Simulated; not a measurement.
Start from `COCC=N` and change one atom or group to get `C#CCOC`.

PBE0-D4/def2-TZVP geometries, multiplicity 1. Each molecule was computed in one conformer, which needn't be the lowest.

```csv
property,`COCC=N`
HOMO energy (PBE0/def2-TZVPP) / eV,-7.39
size of the dipole moment (B3LYP/def2-TZVPP) / D,1.82
LUMO energy (B3LYP/def2-TZVPP) / eV,-0.68
LUMO energy (PBE/def2-TZVPP) / eV,-1.56
LUMO energy (ωB97M-V/def2-TZVPP) / eV,1.86
size of the dipole moment (PBE/def2-TZVPP) / D,1.77
```

Q: Give the same properties after the change, and the shifts. (Estimate.)

A: Computed: 
```csv
property,`C#CCOC`,shift
HOMO energy (PBE0/def2-TZVPP) / eV,-7.55,-0.16
size of the dipole moment (B3LYP/def2-TZVPP) / D,1.50,-0.32
LUMO energy (B3LYP/def2-TZVPP) / eV,0.26,0.94
LUMO energy (PBE/def2-TZVPP) / eV,-0.52,1.04
LUMO energy (ωB97M-V/def2-TZVPP) / eV,2.44,0.58
size of the dipole moment (PBE/def2-TZVPP) / D,1.41,-0.36
```

With PBE0 the HOMO falls by 0.16 eV and the LUMO rises by 0.93 eV, so the gap widens by about 1.09 eV. PBE moves the HOMO by -0.21 eV and ωB97M-V by -0.11 eV. Dipoles are sizes alone; their direction can turn.

B3LYP here is the variant with VWN-RPA as its local correlation; programs differ in this.

Positive LUMOs are unbound, so they and the gaps depend on the basis.

Wall-clock times of runs on species here (11 to 12 atoms): PBE0-D4/def2-TZVPP single point (2 runs), 2 to 2.4 s each; B97M-V/def2-TZVPP single point, 7 s; wB97M-V/def2-TZVPP single point (2 runs), 8.5 to 10 s each; PBE0-D4/def2-TZVP relaxation (2 runs), 19 to 21 s each; PBE0-D4/def2-TZVP vibrational analysis, 1.9 min. They ran on 4 threads of Arm Neoverse V1. The hosts were shared with other jobs. The program was a development build.
